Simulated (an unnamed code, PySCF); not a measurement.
Species: vinylidene fluoride, C$_{2}$H$_{2}$F$_{2}$, charge 0, multiplicity 1. SMILES: FC(F)=C
Geometry: optimised at B3LYP-D3(BJ)/def2-TZVP (unnamed code).


Quantity: enthalpy of formation at 298 K (from the atomisation energy, B3LYP-D3(BJ)/def2-TZVP harmonic zero-point and thermal terms from PySCF, and the atoms' enthalpies of formation in the G2/97 table; no spin-orbit terms, and no core term in the frozen-core levels), in kcal/mol. Cores are frozen in the correlated levels unless marked. UHF or UKS for open shells. No spin-orbit coupling. Non-relativistic. The coupled-cluster limit lacks core correlation, which all-electron functionals hold. CBS(X,Y): correlation extrapolated as X^-3; Hartree-Fock from the larger set. [CCSD(T)-MP2]/basis is that difference in the basis named.

Measured: -79.6 kcal/mol (Active Thermochemical Tables 1.112 (ions: stationary electron), as tabulated in the package chemicals); it holds spin-orbit and relativistic effects, which these rows lack, and core correlation, which the frozen-core levels lack.

```json
[
 {"level": "BLYP-D3(BJ)/def2-TZVPD", "program": "unnamed code + dftd3", "enthalpy of formation at 298 K (kcal/mol)": "-89.2", "error against measurement": "-9.6"},
 {"level": "PBE0-D3(BJ)/def2-TZVPD", "program": "unnamed code + dftd3", "enthalpy of formation at 298 K (kcal/mol)": "-89.3", "error against measurement": "-9.7"},
 {"level": "M06-2X/def2-TZVPD", "program": "PySCF", "enthalpy of formation at 298 K (kcal/mol)": "-86.4", "error against measurement": "-6.8"},
 {"level": "CAM-B3LYP-D3(BJ)/def2-TZVPD", "program": "unnamed code + dftd3", "enthalpy of formation at 298 K (kcal/mol)": "-87.8", "error against measurement": "-8.2"},
 {"level": "PBE-QIDH/def2-TZVPD", "program": "unnamed code", "enthalpy of formation at 298 K (kcal/mol)": "-80.0", "error against measurement": "-0.4"},
 {"level": "CCSD/aug-cc-pVTZ", "program": "unnamed code", "enthalpy of formation at 298 K (kcal/mol)": "-58.6", "error against measurement": "21.0"},
 {"level": "RI-MP2/CBS(aug-cc-pVTZ,aug-cc-pVQZ)+[CCSD(T)-MP2]/aug-cc-pVTZ", "program": "unnamed code", "enthalpy of formation at 298 K (kcal/mol)": "-84.0", "error against measurement": "-4.4"}
]
```
